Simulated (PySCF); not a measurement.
These compounds are isomers of formula C4H5F.

A. SMILES C=C=CCF
B. `FC=C1CC1`
C. SMILES F[C@]12C[C@H]1C2

Spectrum 1. ¹³C{¹H} NMR (computed): δ 72.9 (C, d, J = 406.2 Hz), 34.6 (CH2, d, J = 6.0 Hz), 5.8 (CH, d, J = 6.0 Hz).

Spectrum 2. ¹³C{¹H} NMR (computed): δ 223.2 (C, d, J = 11.6 Hz), 94.1 (CH, d, J = 22.8 Hz), 82.7 (CH2, d, J = 240.5 Hz), 80.6 (CH2).

Spectrum 3. ¹³C{¹H} NMR (computed): δ 149.8 (CH, d, J = 337.5 Hz), 105.0 (C, d, J = 14.1 Hz), 5.3 (CH2, d, J = 4.5 Hz), 4.0 (CH2, d, J = 7.0 Hz).

Calculated, not measured (PySCF 2.14.0 with density-fitted response routines): shielding tensors at PBE0/pcSseg-1 (GIAO), J couplings at B3LYP/pcJ-1 (spin–dipole term left out of most H,H and C,H couplings), geometry: PBE0-D3(BJ)/def2-SVP. In vacuum, non-relativistic, single conformer, rapidly exchanging positions averaged.

References, each an isolated molecule treated in the same way: TMS for ¹³C (σref 184.41). One-bond C–F couplings are unscaled and too large by tens of Hz. Shifts are as computed. Against solution values, carbons near 30 ppm lie about +2 ppm off and those near 130 ppm about +5 ppm. Of 1211 compounds with measured shifts, 218 miss one by over three times the rms of a fit or turn the order of signals round; such compounds aren't used in these exercises.

Question: Match each spectrum to its structure.

Answer: 1–C, 2–A, 3–B.

- Spectrum 1 (C): 3 ¹³C signals; δC 72.9 is a three-membered-ring carbon; δC 34.6 is a three-membered-ring carbon.
- Spectrum 2 (A): 4 ¹³C signals; δC 223.2 is a central carbon of an allene; δC 82.7 is an allylic sp3 CH2 bonded to F.
- Spectrum 3 (B): 4 ¹³C signals; δC 149.8 is an alkene CH; δC 105.0 is a fully substituted alkene carbon.

Wall times with 10 atoms in the input: PBE0/pcSseg-1 NMR shielding (3 runs), 5.7 to 6.7 s each; B3LYP/pcJ-1 indirect spin-spin coupling (3 runs), 13 to 16 s each. They ran on one thread (processor not recorded). This isn't a like-for-like benchmark.
